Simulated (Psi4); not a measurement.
# C3H3N (SMILES [H]/N=C\C#C) at BHLYP/def2-SVPD

What is the vertical ionisation energy of C3H3N at BHLYP/def2-SVPD? 

Program for the calculation: Psi4 1.11.

## 1. The system as given

C3H3N: 7 atoms, total charge 0, spin state singlet. SMILES: `[H]/N=C\C#C`. The shape is that of a PBE0-D4/def2-TZVP optimisation.

Bond lengths: N2–C3 1.269 Å, C3–C4 1.430 Å, C4–C5 1.202 Å, H1–N2 1.021 Å, C3–H6 1.092 Å, C5–H7 1.065 Å. Angles: N2–C3–C4 126.0°, C3–C4–C5 179.5°, N2–C3–H6 118.1°, C4–C3–H6 115.9°, H1–N2–C3 110.5°, C4–C5–H7 179.6°.

## 2. Energy and gradient at BHLYP/def2-SVPD

The input, calc.in:

```
memory 2200 MB

molecule molecule1 {
  0 1
  H
  N 1 R2
  C 2 R3 1 A3
  C 3 R4 2 A4 1 D4
  C 4 R5 2 A5 1 D5
  H 3 R6 2 A6 1 D6
  H 5 R7 6 A7 3 D7

  R2 = 1.021264
  R3 = 1.268845
  A3 = 110.48981
  R4 = 1.430195
  A4 = 126.03564
  D4 = 0.00103
  R5 = 1.202231
  A5 = 155.26072
  D5 = -0.00019
  R6 = 1.091819
  A6 = 118.11207
  D6 = 179.99443
  R7 = 1.065024
  A7 = 162.58373
  D7 = 179.99829
  units angstrom
  symmetry c1
  no_reorient
  no_com
}

set {
  basis                def2-SVPD
  puream               true
  e_convergence        1e-09
  d_convergence        1e-08
  scf_type             pk
  dft_radial_points    99
  dft_spherical_points 590
}

result, w = gradient("bhhlyp", return_wfn=True)
oeprop(w, "MAYER_INDICES", "QUADRUPOLE", "MULLIKEN_CHARGES")
```

Command:

```bash
psi4 -n 1 calc.in calc.out
```

calc.out, shortened:

```text
[...]
  Running in c1 symmetry.
[...]
  Nuclear repulsion =   90.646073792628542
[...]
  Multiplicity = 1
[...]
  Nalpha       = 14
  Nbeta        = 14
[...]
    Number of basis functions: 104
[...]
   @RKS iter   1:  -170.40409402371816   -6.36639e-01   5.01175e-03 ADIIS/DIIS
[...]
   @RKS iter  12:  -170.54884824980576   -2.85638e-11   7.70830e-09 DIIS
[...]
    Orbital Energies [Eh]
    ---------------------
    Doubly Occupied:
       1A    -14.819789     2A    -10.675372     3A    -10.626686
       4A    -10.622332     5A     -1.044334     6A     -0.885468
       7A     -0.756074     8A     -0.648129     9A     -0.605829
      10A     -0.534583    11A     -0.440998    12A     -0.370523
      13A     -0.353424    14A     -0.342101
[...]
  @RKS Final Energy:  -170.54884824980576
   => Energetics <=
    Nuclear Repulsion Energy =             90.6460737926285418
    One-Electron Energy =                -407.9276528369353514
    Two-Electron Energy =                 159.2447527312758950
    DFT Exchange-Correlation Energy =     -12.5120219367748646
    Empirical Dispersion Energy =           0.0000000000000000
    VV10 Nonlocal Energy =                  0.0000000000000000
    Total Energy =                       -170.5488482498057579
[...]
  -Total Gradient:
     Atom            X                  Y                   Z
    ------   -----------------  -----------------  -----------------
       1        0.000002682594    -0.001829404060    -0.005954703747
       2        0.000000293585     0.010231593830     0.004452722013
       3       -0.000010966811    -0.012565360389    -0.002570487772
       4        0.000003037775     0.006860005192     0.005394617700
       5       -0.000000849129    -0.003319360250    -0.002413674906
       6        0.000005506984    -0.000179603368     0.000668663356
       7        0.000000295344     0.000802925030     0.000422236906
[...]
 Multipole Moments:
 ------------------------------------------------------------------------------------
     Multipole            Electronic (a.u.)      Nuclear  (a.u.)        Total (a.u.)
 ------------------------------------------------------------------------------------
 L = 1.  Multiply by 2.5417464519 to convert [e a0] to [Debye]
 Dipole X            :         -0.0000698            0.0000946            0.0000248
 Dipole Y            :         -0.3169388           -0.5364788           -0.8534176
 Dipole Z            :          0.0153935           -0.3833943           -0.3680008
 Magnitude           :                                                    0.9293794
 L = 2.  Multiply by 1.3450342976 to convert [e a0^2] to [Debye ang]
 Quadrupole XX       :        -18.5547331            0.0000000          -18.5547331
 Quadrupole XY       :          0.0016237           -0.0016526           -0.0000289
[...]
  Mulliken Charges: (a.u.)
   Center  Symbol    Alpha    Beta     Spin     Total
       1     H     0.48061  0.48061  0.00000  0.03877
       2     N     3.58830  3.58830  0.00000 -0.17659
       3     C     2.85293  2.85293  0.00000  0.29415
       4     C     2.41956  2.41956  0.00000  1.16087
       5     C     3.48937  3.48937  0.00000 -0.97873
       6     H     0.61779  0.61779  0.00000 -0.23558
       7     H     0.55145  0.55145  0.00000 -0.10290
   Total alpha = 14.00000, Total beta = 14.00000, Total charge = -0.00000
  Mayer Bond Indices:
[...]
```

Run time: 18 s. Hardware: 1 thread of Intel Xeon 6975P-C (Granite Rapids), shared host; peak memory 0.98 GiB.

## 3. The doublet cation: the energy at UBHLYP/def2-SVPD

The input, run.py:

```python
import psi4

psi4.set_memory(2200000000)
psi4.set_num_threads(1)
psi4.set_output_file('output.dat', False)

m = psi4.geometry("""
1 2
H      0.042980    -1.921630     0.276790
N      0.571870    -1.414880     0.988450
C      0.520410    -0.165300     0.774280
C     -0.170650     0.476280    -0.301020
C     -0.748370     1.024920    -1.201350
H      1.046470     0.497080     1.464630
H     -1.262700     1.503530    -2.001770
units angstrom
symmetry c1
""")

options = {'basis': 'def2-SVPD', 'reference': 'uks', 'puream': True, 'e_convergence': 1e-09, 'd_convergence': 1e-08, 'scf_type': 'pk', 'dft_radial_points': 99, 'dft_spherical_points': 590, 'maxiter': 100}
psi4.set_options(options)

e, wfn = psi4.energy('bhhlyp', return_wfn=True)
print(f'bhhlyp energy: {e:.10f} Eh')
```

Command:

```bash
python run.py
```

output.dat, shortened:

```text
[...]
  Running in c1 symmetry.
[...]
  Nuclear repulsion =   90.646063276904499
[...]
  Multiplicity = 2
[...]
  Nalpha       = 14
  Nbeta        = 13
[...]
    Number of basis functions: 104
[...]
   @UKS iter   1:  -170.07382689375348   -3.06373e-01   3.54168e-03 ADIIS/DIIS
[...]
   @UKS iter  21:  -170.16627456379379   -5.25802e-12   4.13329e-09 DIIS
[...]
   @S^2 Observed:                7.767822170E-01
[...]
    Orbital Energies [Eh]
    ---------------------
    Alpha Occupied:
       1A    -15.192103     2A    -10.968923     3A    -10.864852
       4A    -10.850559     5A     -1.376154     6A     -1.122560
       7A     -1.025085     8A     -0.938789     9A     -0.849780
      10A     -0.826943    11A     -0.741183    12A     -0.734085
      13A     -0.586650    14A     -0.584836
    Alpha Virtual:
      15A     -0.282051    16A     -0.163661    17A     -0.124521
      18A     -0.101657    19A     -0.083278    20A     -0.070941
      21A     -0.051717    22A     -0.033586    23A      0.004538
      24A      0.011998    25A      0.016289    26A      0.022614
[...]
  @UKS Final Energy:  -170.16627456379379
   => Energetics <=
    Nuclear Repulsion Energy =             90.6460632769044992
    One-Electron Energy =                -400.3732072258293329
    Two-Electron Energy =                 151.8920758715869397
    DFT Exchange-Correlation Energy =     -12.3312064864558941
    Empirical Dispersion Energy =           0.0000000000000000
    VV10 Nonlocal Energy =                  0.0000000000000000
    Total Energy =                       -170.1662745637937917
[...]
 Multipole Moments:
 ------------------------------------------------------------------------------------
     Multipole            Electronic (a.u.)      Nuclear  (a.u.)        Total (a.u.)
 ------------------------------------------------------------------------------------
 L = 1.  Multiply by 2.5417464519 to convert [e a0] to [Debye]
 Dipole X            :          0.3562771           -0.3256763            0.0306008
 Dipole Y            :         -0.6259469            0.2743082           -0.3516387
 Dipole Z            :          0.5872236           -0.5034779            0.0837457
 Magnitude           :                                                    0.3627665
[...]
```

On the terminal:

```text
bhhlyp energy: -170.1662745638 Eh
```

Wall time 34 s (1 thread of Intel Xeon 6975P-C (Granite Rapids), shared host); peak memory 0.98 GiB.

## 4. Outcome

Level: BHLYP/def2-SVPD.

| quantity | value |
| --- | --- |
| singlet C3H3N: total energy | -170.54885 Eh |
| singlet C3H3N: dipole moment | 2.36 D |
| singlet C3H3N: HOMO energy | -9.31 eV |
| singlet C3H3N: LUMO energy | -0.50 eV |
| singlet C3H3N: HOMO–LUMO gap | 8.81 eV |
| singlet C3H3N: largest force on an atom | 0.660 eV/Å |
| doublet cation: total energy | -170.16627 Eh |
| doublet cation: HOMO energy (highest over α and β) | -15.75 eV |
| doublet cation: LUMO energy (lowest over α and β) | -11.15 eV |
| doublet cation: ⟨S²⟩ | 0.777 |
| vertical ionisation energy (to the doublet cation) | 10.410 eV |

Removing an electron at fixed nuclei costs 10.41 eV (1004 kJ/mol). The largest force (singlet C3H3N) is 0.66 eV/Å: the shape isn't a stationary point for this species at this level. The negative HOMO energy of the first species, 9.31 eV, lies 1.10 eV below that difference.
